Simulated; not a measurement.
Strength of the C–O bond: C5H12O → C5H11 + OH

Species: C5H12O (2-methyl-2-butanol) `CCC(C)(C)O`, singlet; C5H11 (2-methylbut-2-yl radical) `CC[C](C)C`, doublet; OH, doublet. 

Shapes, held fixed at every level: PBE0-D4/def2-TZVP. Flexible molecules stand in one conformer, not always the lowest. Programs: an electronic-structure code. Electronic energies: no zero-point or thermal term.

```csv
level,kind,ΔE (kJ/mol),less CCSD(T)/CBS estimate
MP2/def2-TZVPP,perturbation theory,+448.0,+22.8
HF/def2-TZVPP,Hartree–Fock,+246.1,-179.1
PBE-D4/def2-TZVPP,GGA,+411.4,-13.8
r2SCAN-D4/def2-TZVPP,meta-GGA,+387.4,-37.8
PBE0-D4/def2-TZVPP,global hybrid,+398.7,-26.5
B2PLYP/def2-TZVPP,double hybrid,+398.9,-26.3
CCSD(T)/CBS estimate,coupled cluster or CI,+425.2,0.0
```

The highest level, CCSD(T)/CBS estimate, gives ΔE = +425.2 kJ/mol; the levels span +246.1 to +448.0. The column of differences is taken from that level and isn't an error. Hartree–Fock misses the correlation of the pair that is broken and comes out low. No measured value is set beside it here. Open shells run unrestricted. The CBS estimate extrapolates MP2 from def2-TZVPP and def2-QZVPP and adds CCSD(T) − MP2 in the triple-zeta set, cores frozen.

Run times: 17 of the runs behind this (inputs of 2 to 18 atoms) took 0.41 s to 2.9 min of wall time each (median 2.5 s), on 2 threads of AMD EPYC 7R13, plus one NVIDIA H100 GPU for 11 of the runs. The hosts and some GPUs were shared with other jobs. The program was a development build.
